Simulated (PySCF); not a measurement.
C2H6S, triplet, at the geometry of the source list (a higher spin typed on purpose: for a closed-shell molecule this is an excited state), atoms displaced at random by about 0.03 Å a coordinate. Base run: TPSS/6-31G, gradient (PySCF).

Here is a job for PySCF.
```python
from pyscf import gto, scf, dft

mol = gto.Mole()
mol.atom = '''
    C    -0.79067878    0.52705352    0.04408493
    C     0.05856276   -0.68383938   -0.09543935
    S     1.68680512   -0.48739400    0.67012651
    H    -1.80886796    0.35335325   -0.41973944
    H    -0.33819040    1.39352435   -0.37956682
    H    -0.98111204    0.72513163    1.13591441
    H    -0.35719085   -1.54644737    0.24217520
    H     0.31453303   -0.86782348   -1.17545185
    H     2.09256040    0.58321060    0.06486428
'''
mol.basis = '6-31g'
mol.spin = 2
mol.verbose = 4
mol.build()

mf = dft.UKS(mol)
mf.xc = 'tpss'
mf.kernel()
g = mf.nuc_grad_method()
grad = g.kernel()
```

The coordinate followed is z of atom 9.

The base run was repeated with changes; each row names its change, and settings that it needs were set with it.

```tsv
change	dE/dx (Eh/bohr)	net force (Eh/bohr)
base	0.069926	0.000021
finite difference step (bohr) = 0.01; conv_tol = 1e-11	0.069912	-
finite difference step (bohr) = 0.2; conv_tol = 1e-11	0.067953	-
grids.level = 5; grid_response = off	0.069927	0.000004
grids.level = 0; grid_response = off	0.070453	0.010040
finite difference step (bohr) = 1e-3; conv_tol = 1e-11	0.069919	-
grids.level = 5; grid_response = on	0.069927	0.000000
grid_response = on	0.069917	0.000000
grids.level = 1; grid_response = on	0.069889	0.000000
finite difference step (bohr) = 1e-4; conv_tol = 1e-11	0.069919	-
conv_tol = 1e-4	0.069116	0.000021
conv_tol = 1e-6	0.069905	0.000021
```

The net force is zero for an exact gradient.

Open shells are given as the SCF converged; they aren't shown to be the lowest states, and a large step between rows can be another state.
